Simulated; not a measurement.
Input file for the program: R-SVWN5/def2-TZVPPD on ClF (SMILES FCl). Files ending in .json are basis or fitting sets from the Basis Set Exchange.

Input:
```yaml
crystal:
  periodic: [false, false, false]
  atoms:
    - {symbol: F, position_ang: [0.38844905, -0.50245877, 3.96601233]}
    - {symbol: Cl, position_ang: [0.08508484, -0.09257964, 2.37571159]}
basis:
  gaussian:
    orbitals: def2-TZVPPD.json
hamiltonian:
  xc: {name: SVWN5}
scf: {lower_state_search: off}
```

Program output:

```
WARN dft: RAYON_NUM_THREADS=2 ignored (pool sized by the plan → 2); use --threads N
Functional definition: SVWN5
these checks for a lower state are left out or cut short: stability, starts, cluster_reference, orbital_swaps, neighbouring_geometries, increment
integrals: 0.02 GiB planned
521 factors; their error is unknown
mean field: 0.17 GiB planned
mean field evaluation 1: about -15180.6903 eV, gradient 2.4e1 eV
mean field evaluation 2: about -15175.1132 eV, gradient 6.4e1 eV
mean field evaluation 4: about -15181.4772 eV, gradient 2.0e0 eV
mean field evaluation 8: about -15181.4837 eV, gradient 2.4e-2 eV
mean field evaluation 16: about -15181.4760 eV, gradient 5.4e-6 eV
mean field -15181.47600238 eV, -557.9089527136 hartree, gradient 5.4e-6 eV, S^2 0.000000; 0 other end points of the search recorded, 0 dependent functions left out
reference -15181.47605012 eV, -557.9089544680 hartree; 13, 13 occupied and 78, 78 virtual orbitals, 521 factors
Total energy: -15181.47605012 eV, -557.9089544680 hartree
Checks for a lower state left out: stability, starts, cluster_reference, orbital_swaps, neighbouring_geometries, increment
```

The run converged.

Cost: about 0.28 core-seconds (a rough figure).
